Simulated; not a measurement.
in.yaml

```yaml
crystal:
  periodic: [false, false, false]
  atoms:
    - {symbol: Co, position_ang: [0.000000, 0.000000, 0.194084]}
    - {symbol: Cl, position_ang: [0.000000, 0.000000, -1.954928]}
    - {symbol: H, position_ang: [0.000000, 0.000000, 1.760845]}
basis:
  gaussian: {orbitals: def2-SVP}
total_charge: 1
magnetization: {spin_polarized: false, initial_magnetization: 4}
correlation: {method: fic_mrcisd_q, electrons: outside_noble_gas, active_space: {window: {electrons: 16, orbitals: 11}, shells: [{species: Cl, l: s, shell: 3}, {species: Cl, l: p, shell: 3}, {species: Co, l: s, shell: 4}, {species: Co, l: d, shell: 3}, {species: H, l: s, shell: 1}]}}
```

```sh
$ dft run in.yaml --threads 1 --pin off --events-out ev --progress --plain --max-ram 2393MiB
```

Log:

```
931 factors; integrals over basis functions are off by at most 1.9e-7 eV
mean field evaluation 1: about -50019.2381 eV, gradient 1.6e2 eV
mean field evaluation 2: about -50019.3589 eV, gradient 1.6e2 eV
mean field evaluation 4: about -50049.9753 eV, gradient 1.0e2 eV
mean field evaluation 8: about -50087.4122 eV, gradient 2.6e1 eV
mean field evaluation 16: about -50090.6235 eV, gradient 3.1e-1 eV
mean field evaluation 32: about -50090.7385 eV, gradient 1.1e0 eV
mean field evaluation 64: about -50064.4260 eV, gradient 4.1e1 eV
mean field evaluation 96: about -50081.2547 eV, gradient 5.7e1 eV
mean field evaluation 128: about -50090.3591 eV, gradient 8.8e-4 eV
mean field evaluation 160: about -50090.5894 eV, gradient 1.1e-1 eV
...
mean field evaluation 544: about -50087.9730 eV, gradient 1.1e1 eV
mean field evaluation 576: about -50090.8523 eV, gradient 3.0e0 eV
mean field -50091.14729604 eV, -1840.8157101304 hartree, gradient 2.5e-6 eV, S^2 6.000000; 34 other end points of the search recorded, 0 dependent functions left out
reference -50091.14729604 eV, -1840.8157101304 hartree; 24, 20 occupied and 30, 34 virtual orbitals, 931 factors
state -50091.92246089 eV, -1840.8441969131 hartree
contracted CI cycle   1: correlation 0.00000000 eV, 0.0000000000 hartree, residual 3.10e1 eV
contracted CI cycle   2: correlation -7.13392609 eV, -0.2621669483 hartree, residual 3.84e0 eV
contracted CI cycle   3: correlation -7.33380112 eV, -0.2695122202 hartree, residual 9.96e-1 eV
contracted CI cycle   4: correlation -7.34541496 eV, -0.2699390209 hartree, residual 2.12e-1 eV
contracted CI cycle   5: correlation -7.34605130 eV, -0.2699624059 hartree, residual 5.30e-2 eV
contracted CI cycle   6: correlation -7.34608192 eV, -0.2699635313 hartree, residual 1.15e-2 eV
contracted CI cycle   7: correlation -7.34608379 eV, -0.2699636000 hartree, residual 3.34e-3 eV
contracted CI cycle   8: correlation -7.34608393 eV, -0.2699636051 hartree, residual 7.92e-4 eV
state -50091.92246089 eV, -1840.8441969131 hartree; corrected -50099.85909428 eV, -1841.1358628106 hartree
Total energy: -50099.85909428 eV, -1841.1358628106 hartree
Checks for a lower state left out: starts, orbital_swaps
```

Natural occupations: 1.9999 1.9891 1.9414 1.9001 1.7235 1.7235 1.2764 1.2764 1.0633 1.0609 0.0454.

Ran on 1 thread of Arm Neoverse V1, shared host: 33 s wall, 0.93 GiB peak host memory.
